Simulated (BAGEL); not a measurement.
# RI-MP2/def2-TZVPP (density fitting with qzvpp-jkfit) run of BNH4 (SMILES BN)

What is the energy change on altering one bond length of BNH4 at RI-MP2/def2-TZVPP (density fitting with qzvpp-jkfit)? 

The results are computed with BAGEL 1.2.2.

13 further runs of the same task are left out: 13 set aside as unsound or not needed.

### 1 The structure to begin with

The species is BNH4 (6 atoms), meant as a singlet with charge 0. As SMILES, `BN`. Geometry: relaxed at PBE0-D4/def2-TZVP.

Bond lengths: B1–N2 1.385 Å, B1–H3 1.197 Å, B1–H4 1.197 Å, N2–H5 1.006 Å, N2–H6 1.006 Å. Angles: B1–N2–H5 123.2°, B1–N2–H6 123.2°, N2–B1–H3 119.0°, N2–B1–H4 119.0°, H5–N2–H6 113.5°, H3–B1–H4 122.0°.

### 2 A single-point energy at RI-MP2/def2-TZVPP (density fitting with qzvpp-jkfit)

The input, input.json:

```json
{ "bagel": [

{
  "title": "molecule",
  "basis": "tzvpp",
  "df_basis": "qzvpp-jkfit",
  "angstrom": true,
  "geometry": [
    { "atom": "B", "xyz": [   -0.128200,   -0.679600,   -0.025600 ] },
    { "atom": "N", "xyz": [    0.146100,    0.677400,    0.010800 ] },
    { "atom": "H", "xyz": [    0.225800,   -1.368000,    0.887500 ] },
    { "atom": "H", "xyz": [   -0.712000,   -1.128700,   -0.969200 ] },
    { "atom": "H", "xyz": [   -0.121600,    1.313700,   -0.720800 ] },
    { "atom": "H", "xyz": [    0.632000,    1.121400,    0.771300 ] }
  ]
},
{
  "title": "hf"
},
{
  "title": "mp2",
  "ncore": 2
}

]}
```

Command:

```bash
$ BAGEL_NUM_THREADS=1 BAGEL input.json > input.out
```

Standard output:

```text
* using 1 threads per process

  ===============================================================
  ===============================================================

  *** Geometry ***

  { "atom" : "B", "xyz" : [     -0.242263,     -1.284258,     -0.048377 ] },
  { "atom" : "N", "xyz" : [      0.276089,      1.280100,      0.020409 ] },
  { "atom" : "H", "xyz" : [      0.426700,     -2.585145,      1.677132 ] },
  { "atom" : "H", "xyz" : [     -1.345485,     -2.132934,     -1.831523 ] },
  { "atom" : "H", "xyz" : [     -0.229791,      2.482533,     -1.362115 ] },
  { "atom" : "H", "xyz" : [      1.194307,      2.119139,      1.457546 ] },

  Number of auxiliary basis functions:      224

  Since a DF basis is specified, we compute 2- and 3-index integrals:
    o Being stored without compression. Storage requirement is 0.025 GB

  Number of basis functions:      118
  Number of electrons      :       16

    * METHOD: MOLECULE                             0.09

  *** RHF ***

  === Nuclear Repulsion ===
    32.3160930479

      * DIIS with orbital gradients will be used.

  === RHF iteration (tzvpp) ===
      0        -81.39858089          0.02086077           0.01
      1        -81.48944802          0.01215813           0.02
      2        -81.52866770          0.00157234           0.02
      3        -81.52964588          0.00016689           0.02
      4        -81.52965672          0.00004128           0.02
      5        -81.52965755          0.00000754           0.02
      6        -81.52965758          0.00000155           0.02
      7        -81.52965758          0.00000033           0.02
      8        -81.52965758          0.00000009           0.02
      9        -81.52965758          0.00000004           0.02
     10        -81.52965758          0.00000001           0.02
    * SCF iteration converged.

    * Permanent dipole moment:
           (   -0.134436,    -0.665680,    -0.017827) a.u.

    * METHOD: HF                                   0.28

  *** RHF ***

  === Nuclear Repulsion ===
    32.3160930479

      * DIIS with orbital gradients will be used.

  === RHF iteration (tzvpp) ===
      0        -81.52965758          0.00000000           0.01
    * SCF iteration converged.

    * Permanent dipole moment:
           (   -0.134436,    -0.665680,    -0.017827) a.u.

  === DF-MP2 calculation ===

    * freezing 2 orbitals
    * 3-index integral transformation done
    * assembly done

      MP2 correlation energy:   -0.3259260660      0.01

      MP2 total energy:        -81.8555836475

    * METHOD: MP2                                  0.06

  ===============================================================
```

Wall time 0.56 s (1 thread of Arm Neoverse V1, shared host).

### 3 The distorted shape at the same level

The input, job.json:

```json
{ "bagel": [

{
  "title": "molecule",
  "basis": "tzvpp",
  "df_basis": "qzvpp-jkfit",
  "angstrom": "true",
  "geometry": [
    { "atom": "B", "xyz": [      -0.169352,      -0.883187,      -0.031061 ] },
    { "atom": "N", "xyz": [       0.146100,       0.677400,       0.010800 ] },
    { "atom": "H", "xyz": [       0.184648,      -1.571587,       0.882039 ] },
    { "atom": "H", "xyz": [      -0.753152,      -1.332287,      -0.974661 ] },
    { "atom": "H", "xyz": [      -0.121600,       1.313700,      -0.720800 ] },
    { "atom": "H", "xyz": [       0.632000,       1.121400,       0.771300 ] }
  ]
},

{ "title": "hf" },

{ "title": "mp2", "ncore": 2 }

]}
```

Command:

```bash
$ BAGEL_NUM_THREADS=1 BAGEL job.json > job.out
```

Standard output:

```text
* using 1 threads per process

  ===============================================================
  ===============================================================

  *** Geometry ***

  { "atom" : "B", "xyz" : [     -0.320029,     -1.668982,     -0.058697 ] },
  { "atom" : "N", "xyz" : [      0.276089,      1.280100,      0.020409 ] },
  { "atom" : "H", "xyz" : [      0.348934,     -2.969869,      1.666812 ] },
  { "atom" : "H", "xyz" : [     -1.423251,     -2.517658,     -1.841842 ] },
  { "atom" : "H", "xyz" : [     -0.229791,      2.482533,     -1.362115 ] },
  { "atom" : "H", "xyz" : [      1.194307,      2.119139,      1.457546 ] },

  Number of auxiliary basis functions:      224

  Since a DF basis is specified, we compute 2- and 3-index integrals:
    o Being stored without compression. Storage requirement is 0.025 GB

  Number of basis functions:      118
  Number of electrons      :       16

    * METHOD: MOLECULE                             0.09

  *** RHF ***

  === Nuclear Repulsion ===
    30.0578892934

      * DIIS with orbital gradients will be used.

  === RHF iteration (tzvpp) ===
      0        -81.35605321          0.02126125           0.01
      1        -81.44763358          0.01398148           0.02
      2        -81.50334993          0.00160457           0.02
      3        -81.50454198          0.00015709           0.02
      4        -81.50455430          0.00003980           0.02
      5        -81.50455513          0.00001006           0.02
      6        -81.50455523          0.00000381           0.02
      7        -81.50455525          0.00000100           0.02
      8        -81.50455525          0.00000049           0.02
      9        -81.50455525          0.00000009           0.02
     10        -81.50455525          0.00000002           0.02
     11        -81.50455525          0.00000001           0.02
    * SCF iteration converged.

    * Permanent dipole moment:
           (   -0.064481,    -0.319578,    -0.008548) a.u.

    * METHOD: HF                                   0.30

  *** RHF ***

  === Nuclear Repulsion ===
    30.0578892934

      * DIIS with orbital gradients will be used.

  === RHF iteration (tzvpp) ===
      0        -81.50455525          0.00000000           0.02
    * SCF iteration converged.

    * Permanent dipole moment:
           (   -0.064481,    -0.319578,    -0.008548) a.u.

  === DF-MP2 calculation ===

    * freezing 2 orbitals
    * 3-index integral transformation done
    * assembly done

      MP2 correlation energy:   -0.3280647787      0.01

      MP2 total energy:        -81.8326200260

    * METHOD: MP2                                  0.06

  ===============================================================
```

Run time: 0.58 s. Hardware: 1 thread of Arm Neoverse V1, shared host.

### 4 Summary of results

Level: RI-MP2/def2-TZVPP (density fitting with qzvpp-jkfit), 2 core orbitals frozen.

| quantity | value |
| --- | --- |
| first shape: total energy | -81.85558 Eh |
| first shape: correlation energy (2 core orbitals frozen) | -325.9 mEh |
| distorted shape: total energy | -81.83262 Eh |
| distorted shape: correlation energy (2 core orbitals frozen) | -328.1 mEh |
| energy change with the B1–N2 bond stretched from 1.385 to 1.593 Å | 0.625 eV |

**Reading.** With the B1–N2 bond stretched from 1.385 to 1.593 Å the energy rises by 0.62 eV (60.3 kJ/mol). The first shape isn't relaxed at this level, so the change isn't measured from a minimum.
